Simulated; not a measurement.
Nudged elastic band run: CH3OS, charge +1

input.yaml

```yaml
crystal:
  periodic: [false, false, false]
  atoms:
    - { symbol: C, position_ang: [-0.16144, -0.306706, -0.597205] }
    - { symbol: O, position_ang: [-0.064407, 1.13722, -0.492561] }
    - { symbol: S, position_ang: [-0.401347, 0.40444, 1.211827] }
    - { symbol: H, position_ang: [-1.099992, -0.70942, -0.994138] }
    - { symbol: H, position_ang: [0.780335, -0.852904, -0.736459] }
    - { symbol: H, position_ang: [0.946861, 0.327371, 1.608537] }
total_charge: 1
basis:
  gaussian: { orbitals: "6-31G" }
hamiltonian:
  xc: revpbe
  dispersion: d4
neb:
  order_check: false
  images: 9
  f_tol: 0.03
  max_iterations: 60
  final_atoms:
    - { symbol: C, position_ang: [0.3954943, -0.31814772, -0.36607086] }
    - { symbol: O, position_ang: [-0.65865877, 0.03987455, -1.06074218] }
    - { symbol: S, position_ang: [0.82951976, -0.05898723, 1.30520267] }
    - { symbol: H, position_ang: [-1.39533326, 0.55839388, -0.63139514] }
    - { symbol: H, position_ang: [1.12761343, -0.88072236, -0.95321395] }
    - { symbol: H, position_ang: [-0.29862546, 0.65958988, 1.70622046] }
  initial_path:
    images:
      - { positions_ang: [[-0.16144, -0.306706, -0.597205], [-0.064407, 1.13722, -0.492561], [-0.401347, 0.40444, 1.211827], [-1.099992, -0.70942, -0.994138], [0.780335, -0.852904, -0.736459], [0.946861, 0.327371, 1.608537]] }
      - { positions_ang: [[-0.15652548, -0.36612246, -0.55142161], [-0.12527443, 1.06394587, -0.47506278], [-0.39282513, 0.38438474, 1.19610682], [-1.07598114, -0.57942744, -1.02463859], [0.79703586, -0.86928104, -0.71739008], [0.95358033, 0.36650134, 1.57240724]] }
      - { positions_ang: [[-0.15161097, -0.42553893, -0.50563821], [-0.18614186, 0.99067174, -0.45756456], [-0.38430327, 0.36432948, 1.18038664], [-1.05197028, -0.44943488, -1.05513918], [0.81373672, -0.88565808, -0.69832117], [0.96029965, 0.40563167, 1.53627748]] }
      - { positions_ang: [[-0.14669645, -0.48495539, -0.45985482], [-0.24700928, 0.91739761, -0.44006634], [-0.3757814, 0.34427422, 1.16466646], [-1.02795942, -0.31944232, -1.08563977], [0.83043758, -0.90203512, -0.67925225], [0.96701898, 0.44476201, 1.50014772]] }
      - { positions_ang: [[-0.14178193, -0.54437186, -0.41407142], [-0.30787671, 0.84412348, -0.42256812], [-0.36725954, 0.32421896, 1.14894628], [-1.00394856, -0.18944976, -1.11614035], [0.84713844, -0.91841216, -0.66018334], [0.97373831, 0.48389235, 1.46401796]] }
      - { positions_ang: [[-0.13686742, -0.60378832, -0.36828803], [-0.36874414, 0.77084934, -0.4050699], [-0.35873767, 0.30416369, 1.1332261], [-0.9799377, -0.0594572, -1.14664094], [0.8638393, -0.9347892, -0.64111442], [0.98045763, 0.52302268, 1.4278882]] }
      - { positions_ang: [[-0.03039507, -0.5466602, -0.3678446], [-0.42672707, 0.62465439, -0.53620436], [-0.12108619, 0.23153351, 1.16762141], [-1.06301682, 0.06411302, -1.04359178], [0.91659412, -0.92397583, -0.70353433], [0.72464102, 0.55033612, 1.48355465]] }
      - { positions_ang: [[0.07607727, -0.48953208, -0.36740116], [-0.48470999, 0.47845943, -0.66733881], [0.1165653, 0.15890333, 1.20201672], [-1.14609593, 0.18768324, -0.94054262], [0.96934895, -0.91316246, -0.76595423], [0.4688244, 0.57764956, 1.53922111]] }
      - { positions_ang: [[0.18254962, -0.43240396, -0.36695773], [-0.54269292, 0.33226447, -0.79847327], [0.35421678, 0.08627314, 1.23641204], [-1.22917504, 0.31125345, -0.83749346], [1.02210378, -0.9023491, -0.82837414], [0.21300778, 0.604963, 1.59488756]] }
      - { positions_ang: [[0.28902196, -0.37527584, -0.3665143], [-0.60067585, 0.18606951, -0.92960772], [0.59186827, 0.01364296, 1.27080735], [-1.31225415, 0.43482367, -0.7344443], [1.07485861, -0.89153573, -0.89079404], [-0.04280884, 0.63227644, 1.65055401]] }
      - { positions_ang: [[0.3954943, -0.31814772, -0.36607086], [-0.65865877, 0.03987455, -1.06074218], [0.82951976, -0.05898723, 1.30520267], [-1.39533326, 0.55839388, -0.63139514], [1.12761343, -0.88072236, -0.95321395], [-0.29862546, 0.65958988, 1.70622046]] }
```

Command:

```bash
$ dft run input.yaml --threads 1 --pin off --max-ram 2048MiB --backend cpu --events-out ev --progress --plain --runs-dir out
```

Output, in part (warnings, iteration lines):

```
NEB end point (image 0): max|allowed force component| = 1.835e-2 eV/Å (the criterion of neb.relax_end_points is 1.000e-2)
NEB end point (image 10): max|allowed force component| = 6.963e-3 eV/Å (the criterion of neb.relax_end_points is 1.000e-2)
NEB iter   1: max|band force component| = 1.266e2 eV/Å  barrier→ = 38.6862 eV  barrier← = 40.8365 eV  Δτ_max = 0.2000 Å  (364 SCF iters)
NEB iter   2: max|band force component| = 4.591e1 eV/Å  barrier→ = 12.5491 eV  barrier← = 14.6994 eV  Δτ_max = 0.1980 Å  (305 SCF iters)
NEB iter   3: max|band force component| = 2.636e1 eV/Å  barrier→ = 4.7566 eV  barrier← = 6.9069 eV  Δτ_max = 0.2000 Å  (307 SCF iters)
NEB iter   4: max|band force component| = 1.268e1 eV/Å  barrier→ = 3.8056 eV  barrier← = 5.9559 eV  Δτ_max = 0.1954 Å  (292 SCF iters)
NEB iter   5: max|band force component| = 7.154e0 eV/Å  barrier→ = 3.3230 eV  barrier← = 5.4733 eV  Δτ_max = 0.1941 Å  (272 SCF iters)
NEB iter   6: max|band force component| = 6.710e0 eV/Å  barrier→ = 3.6364 eV  barrier← = 5.7867 eV  Δτ_max = 0.1962 Å  (274 SCF iters)
NEB iter   7: max|band force component| = 5.108e0 eV/Å  barrier→ = 3.5359 eV  barrier← = 5.6862 eV  Δτ_max = 0.2000 Å  (274 SCF iters)
NEB iter   8: max|band force component| = 3.241e0 eV/Å  barrier→ = 2.9855 eV  barrier← = 5.1358 eV  Δτ_max = 0.2000 Å  (279 SCF iters)
NEB iter   9: max|band force component| = 3.167e0 eV/Å  barrier→ = 2.2167 eV  barrier← = 4.3671 eV  Δτ_max = 0.2000 Å  (271 SCF iters)
NEB iter  10: max|band force component| = 3.554e0 eV/Å  barrier→ = 2.0408 eV  barrier← = 4.1911 eV  Δτ_max = 0.1002 Å  (274 SCF iters)
NEB iter  11: max|band force component| = 1.972e0 eV/Å  barrier→ = 2.0790 eV  barrier← = 4.2293 eV  Δτ_max = 0.0993 Å  (248 SCF iters)
NEB iter  12: max|band force component| = 2.086e0 eV/Å  barrier→ = 2.1052 eV  barrier← = 4.2555 eV  Δτ_max = 0.0506 Å  (252 SCF iters)
NEB iter  13: max|band force component| = 1.712e0 eV/Å  barrier→ = 2.0323 eV  barrier← = 4.1826 eV  Δτ_max = 0.0502 Å  (255 SCF iters)
NEB iter  14: max|band force component| = 2.258e0 eV/Å  barrier→ = 1.8270 eV  barrier← = 3.9773 eV  Δτ_max = 0.0503 Å  (252 SCF iters)
NEB iter  15: max|band force component| = 2.122e0 eV/Å  barrier→ = 1.6189 eV  barrier← = 3.7692 eV  Δτ_max = 0.1011 Å  (255 SCF iters)
NEB iter  16: max|band force component| = 1.595e0 eV/Å  barrier→ = 1.3596 eV  barrier← = 3.5099 eV  Δτ_max = 0.0998 Å  (255 SCF iters)
NEB iter  17: max|band force component| = 1.157e0 eV/Å  barrier→ = 1.1870 eV  barrier← = 3.3373 eV  Δτ_max = 0.2000 Å  (248 SCF iters)
NEB iter  18: max|band force component| = 1.626e0 eV/Å  barrier→ = 1.1941 eV  barrier← = 3.3444 eV  Δτ_max = 0.1017 Å  (270 SCF iters)
NEB iter  19: max|band force component| = 1.360e0 eV/Å  barrier→ = 1.2486 eV  barrier← = 3.3989 eV  Δτ_max = 0.0994 Å  (247 SCF iters)
NEB iter  20: max|band force component| = 8.337e-1 eV/Å  barrier→ = 1.2525 eV  barrier← = 3.4028 eV  Δτ_max = 0.1001 Å  (243 SCF iters)
NEB iter  21: max|band force component| = 9.000e-1 eV/Å  barrier→ = 1.2824 eV  barrier← = 3.4327 eV  Δτ_max = 0.0998 Å  (248 SCF iters)
NEB iter  22: max|band force component| = 1.442e0 eV/Å  barrier→ = 1.2310 eV  barrier← = 3.3813 eV  Δτ_max = 0.0498 Å  (242 SCF iters)
NEB iter  23: max|band force component| = 1.063e0 eV/Å  barrier→ = 1.1527 eV  barrier← = 3.3030 eV  Δτ_max = 0.0501 Å  (239 SCF iters)
NEB iter  24: max|band force component| = 9.633e-1 eV/Å  barrier→ = 1.0899 eV  barrier← = 3.2402 eV  Δτ_max = 0.1002 Å  (232 SCF iters)
NEB iter  25: max|band force component| = 1.140e0 eV/Å  barrier→ = 0.8903 eV  barrier← = 3.0407 eV  Δτ_max = 0.0502 Å  (256 SCF iters)
NEB iter  26: max|band force component| = 1.015e0 eV/Å  barrier→ = 0.7920 eV  barrier← = 2.9423 eV  Δτ_max = 0.1007 Å  (238 SCF iters)
NEB iter  27: max|band force component| = 9.122e-1 eV/Å  barrier→ = 0.5448 eV  barrier← = 2.6951 eV  Δτ_max = 0.2000 Å  (243 SCF iters)
NEB iter  28: max|band force component| = 1.269e0 eV/Å  barrier→ = 0.0791 eV  barrier← = 2.2294 eV  Δτ_max = 0.1002 Å  (260 SCF iters)
NEB iter  29: max|band force component| = 1.754e0 eV/Å  barrier→ = 0.4616 eV  barrier← = 2.6119 eV  Δτ_max = 0.1004 Å  (229 SCF iters)
NEB iter  30: max|band force component| = 1.714e0 eV/Å  barrier→ = 0.9952 eV  barrier← = 3.1455 eV  Δτ_max = 0.1996 Å  (236 SCF iters)
NEB iter  31: max|band force component| = 7.188e0 eV/Å  barrier→ = 1.7476 eV  barrier← = 3.8979 eV  Δτ_max = 0.0988 Å  (249 SCF iters)
NEB iter  32: max|band force component| = 4.271e0 eV/Å  barrier→ = 1.4639 eV  barrier← = 3.6142 eV  Δτ_max = 0.1931 Å  (248 SCF iters)
NEB iter  33: max|band force component| = 2.780e0 eV/Å  barrier→ = 0.5675 eV  barrier← = 2.7178 eV  Δτ_max = 0.1928 Å  (257 SCF iters)
NEB iter  34: max|band force component| = 8.046e0 eV/Å  barrier→ = 0.6432 eV  barrier← = 2.7935 eV  Δτ_max = 0.0993 Å  (252 SCF iters)
NEB iter  35: max|band force component| = 2.662e0 eV/Å  barrier→ = 0.0000 eV  barrier← = 2.1503 eV  Δτ_max = 0.1939 Å  (236 SCF iters)
NEB iter  36: max|band force component| = 1.754e0 eV/Å  barrier→ = 0.1955 eV  barrier← = 2.3458 eV  Δτ_max = 0.1967 Å  (243 SCF iters)
NEB iter  37: max|band force component| = 1.930e0 eV/Å  barrier→ = 0.7549 eV  barrier← = 2.9052 eV  Δτ_max = 0.1978 Å  (259 SCF iters)
NEB iter  38: max|band force component| = 1.566e0 eV/Å  barrier→ = 1.2284 eV  barrier← = 3.3787 eV  Δτ_max = 0.2000 Å  (249 SCF iters)
NEB iter  39: max|band force component| = 1.907e0 eV/Å  barrier→ = 1.1588 eV  barrier← = 3.3091 eV  Δτ_max = 0.1005 Å  (260 SCF iters)
NEB iter  40: max|band force component| = 1.619e0 eV/Å  barrier→ = 1.5030 eV  barrier← = 3.6533 eV  Δτ_max = 0.0501 Å  (246 SCF iters)
NEB iter  41: max|band force component| = 1.320e0 eV/Å  barrier→ = 1.5315 eV  barrier← = 3.6818 eV  Δτ_max = 0.0502 Å  (239 SCF iters)
NEB iter  42: max|band force component| = 8.722e-1 eV/Å  barrier→ = 1.4672 eV  barrier← = 3.6175 eV  Δτ_max = 0.0499 Å  (239 SCF iters)
NEB iter  43: max|band force component| = 8.924e-1 eV/Å  barrier→ = 1.3927 eV  barrier← = 3.5430 eV  Δτ_max = 0.0500 Å  (238 SCF iters)
NEB iter  44: max|band force component| = 1.021e0 eV/Å  barrier→ = 1.3008 eV  barrier← = 3.4511 eV  Δτ_max = 0.0500 Å  (240 SCF iters)
NEB iter  45: max|band force component| = 1.082e0 eV/Å  barrier→ = 1.1490 eV  barrier← = 3.2993 eV  Δτ_max = 0.1001 Å  (234 SCF iters)
NEB iter  46: max|band force component| = 1.639e0 eV/Å  barrier→ = 0.6978 eV  barrier← = 2.8481 eV  Δτ_max = 0.1001 Å  (248 SCF iters)
NEB iter  47: max|band force component| = 2.343e0 eV/Å  barrier→ = 0.5888 eV  barrier← = 2.7391 eV  Δτ_max = 0.0998 Å  (247 SCF iters)
NEB iter  48: max|band force component| = 2.789e0 eV/Å  barrier→ = 0.5989 eV  barrier← = 2.7492 eV  Δτ_max = 0.0987 Å  (241 SCF iters)
NEB iter  49: max|band force component| = 2.317e0 eV/Å  barrier→ = 0.5233 eV  barrier← = 2.6736 eV  Δτ_max = 0.2000 Å  (247 SCF iters)
NEB iter  50: max|band force component| = 1.787e0 eV/Å  barrier→ = 0.8814 eV  barrier← = 3.0317 eV  Δτ_max = 0.2000 Å  (263 SCF iters)
NEB iter  51: max|band force component| = 1.873e0 eV/Å  barrier→ = 1.8037 eV  barrier← = 3.9540 eV  Δτ_max = 0.0995 Å  (263 SCF iters)
NEB iter  52: max|band force component| = 1.489e0 eV/Å  barrier→ = 1.6305 eV  barrier← = 3.7808 eV  Δτ_max = 0.2000 Å  (247 SCF iters)
NEB iter  53: max|band force component| = 5.182e0 eV/Å  barrier→ = 1.4765 eV  barrier← = 3.6268 eV  Δτ_max = 0.0991 Å  (247 SCF iters)
NEB iter  54: max|band force component| = 1.612e0 eV/Å  barrier→ = 1.4304 eV  barrier← = 3.5807 eV  Δτ_max = 0.2000 Å  (256 SCF iters)
NEB iter  55: max|band force component| = 6.397e0 eV/Å  barrier→ = 2.3822 eV  barrier← = 4.5325 eV  Δτ_max = 0.1008 Å  (283 SCF iters)
NEB iter  56: max|band force component| = 2.037e0 eV/Å  barrier→ = 1.7534 eV  barrier← = 3.9037 eV  Δτ_max = 0.1988 Å  (258 SCF iters)
NEB iter  57: max|band force component| = 1.713e0 eV/Å  barrier→ = 1.6878 eV  barrier← = 3.8381 eV  Δτ_max = 0.0993 Å  (271 SCF iters)
NEB iter  58: max|band force component| = 2.720e0 eV/Å  barrier→ = 1.7205 eV  barrier← = 3.8708 eV  Δτ_max = 0.0499 Å  (265 SCF iters)
NEB iter  59: max|band force component| = 1.478e0 eV/Å  barrier→ = 1.6455 eV  barrier← = 3.7958 eV  Δτ_max = 0.0500 Å  (272 SCF iters)
NEB iter  60: max|band force component| = 1.016e0 eV/Å  barrier→ = 1.5752 eV  barrier← = 3.7255 eV  Δτ_max = 0.1021 Å  (261 SCF iters)
Error: NEB band did not converge after 60 iterations: max|band force component| = 1.02e0 eV/Å (threshold 3.0e-2); raise `neb.max_iterations` in a new run, which can start from the last band evaluated (`neb.initial_path`, with `crystal.atoms` and `neb.final_atoms` set to its first and last images), …
```

The run ended unconverged. The band didn't meet its force threshold, so its energies are provisional: the largest band force was still 1.02 eV/Å, and over the last iterations the top moved between 1.58 and 1.72 eV. Neighbouring images lie up to 1.9 Å apart, so the band is torn or far too coarse. Inner images lie below an end point, which means an intermediate or an end that isn't the lowest structure nearby. The orbitals stay closed-shell, which can raise the energy where a bond breaks towards radicals; this wasn't checked here. Limits of this set-up: no polarisation functions, the dipole of an ion depends on the origin.

Final band (atoms are numbered from 1 in the order of the input):

| image | path coordinate (Å) | energy (kcal/mol) | C1–H4 (Å) | O2–S3 (Å) | O2–H4 (Å) |
| --- | --- | --- | --- | --- | --- |
| 0 | 0.00 | 0.0 | 1.10 | 1.89 | 2.18 |
| 1 | 1.90 | -12.7 | 1.11 | 1.84 | 2.16 |
| 2 | 3.80 | 36.3 | 1.11 | 3.11 | 2.08 |
| 3 | 5.56 | -6.5 | 1.94 | 3.17 | 2.81 |
| 4 | 7.28 | -36.8 | 2.71 | 2.99 | 3.17 |
| 5 | 8.99 | 1.8 | 1.78 | 2.56 | 1.17 |
| 6 | 10.56 | -47.1 | 2.07 | 2.87 | 1.00 |
| 7 | 12.16 | -43.1 | 1.97 | 2.59 | 1.02 |
| 8 | 13.75 | -47.5 | 1.96 | 2.67 | 1.02 |
| 9 | 15.34 | -43.3 | 1.94 | 2.80 | 1.02 |
| 10 | 16.93 | -49.6 | 2.01 | 2.80 | 1.00 |

Time of the run: 9.5 min on 1 thread of Arm Neoverse V1, with other jobs on the host, peak memory 0.085 GiB.
